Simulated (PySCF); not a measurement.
# C2H3N (isocyanomethane) at 6 levels

Wanted: a comparison of 6 runs (HF/3-21G, BHLYP/def2-SVPD, PBE/def2-SVPD, SVWN5/def2-SVPD, wB97M-V/def2-SVPD, wB97X/def2-SVPD) of C2H3N (isocyanomethane). 

The calculation is run with PySCF 2.14.0.

3 further runs of the same task are left out: 3 set aside as unsound or not needed.

## 1. The structure to begin with

C2H3N: 6 atoms, total charge 0, spin state singlet. SMILES: `[C-]#[N+]C`. The C3–H4 distance was set to 1.418 Å, away from the relaxed value.

Bond lengths: C1–N2 1.164 Å, N2–C3 1.409 Å, C3–H5 1.091 Å, C3–H6 1.091 Å. Angles: C1–N2–C3 180.0°, N2–C3–H5 109.9°, N2–C3–H6 109.9°, H5–C3–H6 109.1°. A long bond or contact: C3–H4 1.418 Å.

## 2. The energy at HF/3-21G (run 1)

input.xyz reads:

```xyz
6
C2H3N
C      1.083946    -1.652051     1.029317
N      0.639716    -0.694651     0.538137
C      0.101986     0.464539    -0.056543
H     -1.130780     0.156250    -0.686030
H      0.795356     0.854299    -0.803023
H     -0.067704     1.227359     0.704517
```

job.py reads:

```python
from pyscf import gto

mol = gto.M(
    atom='input.xyz',
    max_memory=1860,
    basis='3-21g',
    verbose=3,
)

myscf = mol.RHF()
myscf.conv_tol = 1e-10
myscf.kernel()
if not myscf.converged:
    myscf = myscf.newton().run(myscf.mo_coeff, myscf.mo_occ)

e_final = myscf.e_tot
print('Final energy', e_final)
```

Run with:

```sh
OMP_NUM_THREADS=1 python job.py
```

Log:

```text
converged SCF energy = -131.11651159846
Final energy -131.11651159845954
```

It took 0.89 s on 1 thread of Arm Neoverse V1, shared host; peak memory 0.12 GiB.

## 3. A single-point energy at BHLYP/def2-SVPD (run 2)

start.xyz reads:

```xyz
6

C      1.083946    -1.652051     1.029317
N      0.639716    -0.694651     0.538137
C      0.101986     0.464539    -0.056543
H     -1.130780     0.156250    -0.686030
H      0.795356     0.854299    -0.803023
H     -0.067704     1.227359     0.704517
```

calc.py reads:

```python
from pyscf import gto, dft

molecule = gto.Mole()
molecule.atom = 'start.xyz'
molecule.verbose = 3
molecule.max_memory = 1860
molecule.basis = 'def2-svpd'
molecule.build()

myscf = dft.RKS(molecule)
myscf.xc = 'bhandhlyp'
myscf.conv_tol = 1e-10
myscf.grids.level = 5
myscf.kernel()
if not myscf.converged:
    myscf = myscf.newton().run(myscf.mo_coeff, myscf.mo_occ)

etot = myscf.e_tot
print('Final energy', etot)
```

Run with:

```sh
OMP_NUM_THREADS=1 python calc.py
```

Log:

```text
converged SCF energy = -132.502698694517
Final energy -132.5026986945166
```

It took 11 s on 1 thread of Arm Neoverse V1, shared host; peak memory 0.4 GiB.

Runs 3 to 5 aren't shown in full; the table further down has their settings and results.

## 4. The energy at wB97X/def2-SVPD (run 6)

run.py reads:

```python
from pyscf import gto, dft

mol = gto.M(
    atom='''
C    1.083946  -1.652051   1.029317
N    0.639716  -0.694651   0.538137
C    0.101986   0.464539  -0.056543
H   -1.130780   0.156250  -0.686030
H    0.795356   0.854299  -0.803023
H   -0.067704   1.227359   0.704517
''',
    basis='def2-svpd',
    verbose=3,
    max_memory=1860,
)

mf = dft.RKS(mol, xc='wb97x')
mf.conv_tol = 1e-10
mf.grids.level = 5
mf.kernel()
if not mf.converged:
    mf = mf.newton().run(mf.mo_coeff, mf.mo_occ)

e_tot = mf.e_tot
print('E(%s) = %.9f' % ('WB97X', e_tot))
```

Run with:

```sh
OMP_NUM_THREADS=1 python run.py
```

Log:

```text
converged SCF energy = -132.548030390664
E(WB97X) = -132.548030391
```

Wall time 14 s (1 thread of Arm Neoverse V1, shared host); peak memory 0.4 GiB.

## 5. Overview of the runs

```
run              level  integration grid  nlc grid  energy (Eh)  dipole moment (D)  HOMO energy (eV)  LUMO energy (eV)  wall time
  1           HF/3-21G                 –         –  -131.116512               3.32            -12.09              4.50     0.89 s
  2    BHLYP/def2-SVPD                 5         –  -132.502699               3.62            -10.25              0.42       11 s
  3      PBE/def2-SVPD                 5         –  -132.420448               3.82             -7.03             -1.42       11 s
  4    SVWN5/def2-SVPD                 5         –  -131.412132               3.97             -7.03             -1.55      7.5 s
  5  wB97M-V/def2-SVPD                 5         1  -132.531147               3.66            -11.17              1.16       50 s
  6    wB97X/def2-SVPD                 5         –  -132.548030               3.72            -11.33              1.72       14 s
```

## 6. Outcome

| quantity | value |
| --- | --- |
| run 6: total energy | -132.54803 Eh |
| run 6: dipole moment | 3.72 D |
| run 6: HOMO energy | -11.33 eV |
| run 6: LUMO energy | 1.72 eV |
| run 6: HOMO–LUMO gap | 13.06 eV |

In words: The dipole moment (its size) runs from 3.32 D (HF/3-21G) to 3.97 D (SVWN5/def2-SVPD). The two ends differ in method and basis. The HOMO–LUMO gap runs from 5.48 eV (SVWN5/def2-SVPD) to 16.59 eV (HF/3-21G). Totals of different functionals can't be ranked against each other. All runs together took 94 s, the longest 50 s.
